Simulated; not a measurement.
Job for the program: R-CCSD(T)/aug-cc-pVDZ on CHF3 (SMILES FC(F)F) with ghost functions, monomers drawn apart or pushed together.

Input:
```yaml
crystal:
  periodic: [false, false, false]
  atoms:
    - {symbol: F, position_ang: [-0.18887420, 1.11244975, 2.74326998]}
    - {symbol: C, position_ang: [0.19540070, -0.06272588, 3.30805377]}
    - {symbol: F, position_ang: [-0.84447733, -0.54585281, 3.99135214]}
    - {symbol: F, position_ang: [1.18918963, 0.19999840, 4.15946318]}
    - {symbol: H, position_ang: [0.51356315, -0.75592793, 2.53077577]}
basis:
  gaussian:
    orbitals: aug-cc-pVDZ
    ghost_atoms:
      - {symbol: F, position_ang: [0.25024175, 0.23257027, -0.14423264]}
      - {symbol: H, position_ang: [-0.02466204, 0.91421912, 0.42293237]}
magnetization: {spin_polarized: false}
correlation: {method: ccsd_t, electrons: outside_noble_gas}
scf: {lower_state_search: off}
```

The head of its log:

```
WARN dft: RAYON_NUM_THREADS=2 ignored (pool sized by the plan → 2); use --threads N
Functional definition: HF
these checks for a lower state are left out or cut short: stability, starts, cluster_reference, orbital_swaps, neighbouring_geometries, increment
integrals: 0.26 GiB planned
1162 factors; integrals over basis functions are off by at most 5.2e-4 eV
mean field: 0.42 GiB planned
mean field evaluation 1: about -9162.5165 eV, gradient 3.8e1 eV
mean field evaluation 2: about -9162.5229 eV, gradient 3.8e1 eV
mean field evaluation 4: about -9165.1430 eV, gradient 2.7e0 eV
mean field evaluation 8: about -9165.1732 eV, gradient 1.8e-1 eV
mean field -9165.17335625 eV, -336.8139084645 hartree, gradient 2.8e-6 eV, S^2 0.000000; 0 other end points of the search recorded, 0 dependent functions left out
4 core orbitals not correlated
reference -9165.17335625 eV, -336.8139084645 hartree; 13, 13 occupied and 116, 116 virtual orbitals, 1162 factors
```

What total energy does the run end on?

-337.5935 hartree (reference determinant -336.8139, T1 diagnostic 0.014).
